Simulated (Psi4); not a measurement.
# SiH (SMILES [SiH]): UPBE0/cc-pVDZ-DK (sfX2C, sweep point 1)

Aim: the vertical doublet–quartet gap of SiH at UPBE0/cc-pVDZ-DK (sfX2C, sweep point 1), from 2 runs. 

The results are computed with Psi4 1.11.

**1. The structure to begin with**

SiH: 2 atoms, total charge 0, spin state doublet. SMILES: `[SiH]`. The coordinates come from a PBE0-D4/def2-TZVP relaxation.

Bond lengths: Si1–H2 1.532 Å.

**2. A single-point energy at UPBE0/cc-pVDZ-DK (sfX2C, sweep point 1)**

Contents of hsi.in:

```
memory 1.6 GB

molecule m {
  0 2
  Si     0.00000000     0.00000000    -0.01432412
  H      0.00000000     0.00000000     2.88020718
  units au
  symmetry c1
}

set reference uks
set puream true
set scf_type pk
set dft_radial_points 99
set dft_spherical_points 590
set maxiter 100
set relativistic x2c

e, wfn = energy('pbe0/cc-pVDZ-DK', return_wfn=True)
print_variables()
```

Command:

```
$ psi4 hsi.in hsi.out -n 1
```

hsi.out (excerpt; [...] marks lines left out):

```text
[...]
  Running in c1 symmetry.
[...]
  Nuclear repulsion =    4.836707068947569
[...]
  Multiplicity = 2
[...]
  Nalpha       = 8
  Nbeta        = 7
[...]
    Number of basis functions: 23
[...]
    WARNING: The X2C and Dirac Hamiltonians have substatially different eigenvalues!
             This is probably caused by the recontraction of the basis set.
[...]
   @UKS iter   1:  -290.45639367513456   -3.75045e-01   4.55654e-03 ADIIS/DIIS
[...]
   @UKS iter   7:  -290.46611738336441   -1.35208e-08   8.61391e-07 DIIS
[...]
   @S^2 Observed:                7.555725028E-01
[...]
    Orbital Energies [Eh]
    ---------------------
    Alpha Occupied:
       1A    -66.449837     2A     -5.387289     3A     -3.699613
       4A     -3.696228     5A     -3.689631     6A     -0.504564
       7A     -0.287089     8A     -0.200916
    Alpha Virtual:
       9A     -0.118170    10A      0.059492    11A      0.239390
      12A      0.307017    13A      0.313810    14A      0.323852
      15A      0.343060    16A      0.347315    17A      0.353017
      18A      0.354723    19A      0.472575    20A      0.755546
      21A      1.423757    22A      1.425492    23A      1.877855
[...]
  @UKS Final Energy:  -290.46611738336441
   => Energetics <=
    Nuclear Repulsion Energy =              4.8367070689475691
    One-Electron Energy =                -411.7276840715574053
    Two-Electron Energy =                 132.3866355621111950
    DFT Exchange-Correlation Energy =     -15.9617759428657653
    Empirical Dispersion Energy =           0.0000000000000000
    VV10 Nonlocal Energy =                  0.0000000000000000
    Total Energy =                       -290.4661173833643488
[...]
 Multipole Moments:
 ------------------------------------------------------------------------------------
     Multipole            Electronic (a.u.)      Nuclear  (a.u.)        Total (a.u.)
 ------------------------------------------------------------------------------------
 L = 1.  Multiply by 2.5417464519 to convert [e a0] to [Debye]
 Dipole X            :         -0.0000000            0.0000000           -0.0000000
 Dipole Y            :         -0.0000000            0.0000000           -0.0000000
 Dipole Z            :         -1.2959594            1.3848507            0.0888913
 Magnitude           :                                                    0.0888913
[...]
```

Run time: 5.1 s. Hardware: 1 thread of Intel Xeon at 2.70GHz, shared host; peak memory 0.36 GiB.

**3. The quartet at the same level**

Contents of job.in:

```
memory 1600 MB

molecule {
  0 4
  Si     0.00000000     0.00000000    -0.01432412
  H      0.00000000     0.00000000     2.88020718
  units au
  symmetry c1
}

set {
  basis                cc-pVDZ-DK
  reference            uks
  puream               true
  scf_type             pk
  dft_radial_points    99
  dft_spherical_points 590
  maxiter              100
  relativistic         x2c
}

energy('pbe0')
```

Command:

```
$ psi4 -i job.in -o job.out -n 1
```

job.out (excerpt; [...] marks lines left out):

```text
[...]
  Running in c1 symmetry.
[...]
  Nuclear repulsion =    4.836707068947569
[...]
  Multiplicity = 4
[...]
  Nalpha       = 9
  Nbeta        = 6
[...]
    Number of basis functions: 23
[...]
    WARNING: The X2C and Dirac Hamiltonians have substatially different eigenvalues!
             This is probably caused by the recontraction of the basis set.
[...]
   @UKS iter   1:  -290.39978214890851   -3.18434e-01   4.28544e-03 ADIIS/DIIS
[...]
   @UKS iter   7:  -290.40847246550783   -4.99546e-09   6.92869e-07 DIIS
[...]
   @S^2 Observed:                3.751259735E+00
[...]
    Orbital Energies [Eh]
    ---------------------
    Alpha Occupied:
       1A    -66.452090     2A     -5.393282     3A     -3.702517
       4A     -3.702517     5A     -3.702140     6A     -0.543952
       7A     -0.350185     8A     -0.216044     9A     -0.216044
    Alpha Virtual:
      10A      0.021360    11A      0.224727    12A      0.273469
      13A      0.300653    14A      0.300653    15A      0.315666
      16A      0.315666    17A      0.327864    18A      0.327864
      19A      0.438339    20A      0.701375    21A      1.362280
      22A      1.362280    23A      1.820136
[...]
  @UKS Final Energy:  -290.40847246550783
   => Energetics <=
    Nuclear Repulsion Energy =              4.8367070689475691
    One-Electron Energy =                -411.5672128097111226
    Two-Electron Energy =                 132.2886467590691666
    DFT Exchange-Correlation Energy =     -15.9666134838134486
    Empirical Dispersion Energy =           0.0000000000000000
    VV10 Nonlocal Energy =                  0.0000000000000000
    Total Energy =                       -290.4084724655078276
[...]
 Multipole Moments:
 ------------------------------------------------------------------------------------
     Multipole            Electronic (a.u.)      Nuclear  (a.u.)        Total (a.u.)
 ------------------------------------------------------------------------------------
 L = 1.  Multiply by 2.5417464519 to convert [e a0] to [Debye]
 Dipole X            :          0.0000000            0.0000000            0.0000000
 Dipole Y            :         -0.0000000            0.0000000           -0.0000000
 Dipole Z            :         -1.3677426            1.3848507            0.0171081
 Magnitude           :                                                    0.0171081
[...]
```

Wall time 4.8 s (1 thread of Intel Xeon at 2.70GHz, shared host); peak memory 0.36 GiB.

**4. Summary of results**

At UPBE0/cc-pVDZ-DK (sfX2C, sweep point 1):

```
                                        quantity          value
                           doublet: total energy  -290.46612 Eh
                          doublet: dipole moment         0.23 D
     doublet: HOMO energy (highest over α and β)       -5.47 eV
      doublet: LUMO energy (lowest over α and β)       -3.22 eV
                                   doublet: ⟨S²⟩          0.756
                           quartet: total energy  -290.40847 Eh
                          quartet: dipole moment         0.04 D
     quartet: HOMO energy (highest over α and β)       -5.88 eV
      quartet: LUMO energy (lowest over α and β)       -4.73 eV
                                   quartet: ⟨S²⟩          3.751
vertical energy of the quartet above the doublet       1.569 eV
```

In words: At this shape the quartet lies 1.57 eV (151 kJ/mol) above the doublet.
